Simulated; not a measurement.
Debugging a ranking of conformers of C3H6O2, SMILES CC(O)C=O (unnamed code through its Python package).

`conformers_c3h6o2.py`
```python
import dft as az
from rdkit import Chem
from rdkit.Chem import AllChem

rd = Chem.AddHs(Chem.MolFromSmiles("CC(O)C=O"))
ids = list(AllChem.EmbedMultipleConfs(rd, numConfs=20, randomSeed=821, pruneRmsThresh=0.4))
field = [energy for _, energy in AllChem.MMFFOptimizeMoleculeConfs(rd)]
distinct = {round(e, 2): i for i, e in zip(ids, field)}
chosen = sorted(distinct.items())[:5]
found = []
for force_field, index in chosen:
    system = az.Crystal.molecule()
    for atom, xyz in zip(rd.GetAtoms(), rd.GetConformer(index).GetPositions()):
        system = system.atom(atom.GetSymbol(), xyz.round(5).tolist())
    base = (
        system.calculation()
        .basis(gaussian="cc-pVDZ")
        .functional("B3LYP")
    )
    found.append(base.report["free_energy_ev"])
print("conformer   MMFF (kcal/mol)   this level (kcal/mol)")
for (force_field, index), e in zip(chosen, found):
    print(f"{index:9d} {force_field - chosen[0][0]:17.2f} {23.060548 * (e - min(found)):17.3f}")
```

```console
$ python conformers_c3h6o2.py
Traceback (most recent call last):
  File "conformers_c3h6o2.py", line 20, in <module>
    found.append(base.report["free_energy_ev"])
                 ^^^^^^^^^^^
AttributeError: 'Calculation' object has no attribute 'report'
$ echo $?
1
```

Find the fault and give the corrected script.

The fault: the calculation is never run. The change:

```diff
--- before
+++ after
@@ -19,3 +19,3 @@
     )
-    found.append(base.report["free_energy_ev"])
+    found.append(base.run(threads=1).report["free_energy_ev"])
 print("conformer   MMFF (kcal/mol)   this level (kcal/mol)")
```

With that change:

```console
$ python conformers_c3h6o2.py
conformer   MMFF (kcal/mol)   this level (kcal/mol)
        2              0.00             0.000
        0              2.36             3.246
        3              2.74             3.900
```

The conformers keep their force-field geometries. b3lyp holds the VWN-RPA fit, as in Gaussian; the form of ORCA and Turbomole is b3lyp5. Hardware and time: 9.3 s on 1 thread of Arm Neoverse V1, with other jobs on the host, peak memory 0.3 GiB.
